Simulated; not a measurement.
Reaction: C2H6N (SMILES [CH2]CN, doublet) → C2H6N (SMILES [CH2]NC, doublet)
Each species at its own B3LYP-D3(BJ)/def2-TZVP minimum, one conformer.

Total energies in hartree. Open shells are spin-unrestricted; no spin-orbit coupling. Correlated methods leave the cores frozen. No relativity.

```csv
species,HF/cc-pVTZ,CCSD(T)/cc-pVTZ,HF/cc-pVQZ,CCSD(T)/cc-pVQZ,CCSD(T)/cc-pVDZ,CCSDT(Q)/cc-pVDZ
"1: C2H6N (SMILES [CH2]CN, doublet)",-133.67052,-134.26688,-133.68023,-134.30825,-134.12038,-134.12209
"2: C2H6N (SMILES [CH2]NC, doublet)",-133.66954,-134.26872,-133.67944,-134.31040,-134.12223,-134.12388
```

### Question
Work out the isomerisation energy (enthalpy at 298 K, B3LYP-D3(BJ) rigid-rotor harmonic-oscillator terms) in kcal/mol: take Hartree-Fock from cc-pVQZ, extrapolate the CCSD(T) correlation energy as X^-3 (X = 3, 4), and add CCSDT(Q) - CCSD(T) in cc-pVDZ. The further terms named in the bracket sum to +0.00036 hartree. 1 hartree = 627.51 kcal/mol.

### Answer

Species 1: correlation (64·(-0.62802) - 27·(-0.59636))/37 = -0.65112; step -0.00171; E1 = -133.68023 + (-0.65112) + (-0.00171) = -134.33306
Species 2: correlation (64·(-0.63096) - 27·(-0.59918))/37 = -0.65415; step -0.00165; E2 = -133.67944 + (-0.65415) + (-0.00165) = -134.33524
-1·E1 +1·E2 +0.00036 = -0.00182 hartree = -1.1 kcal/mol.
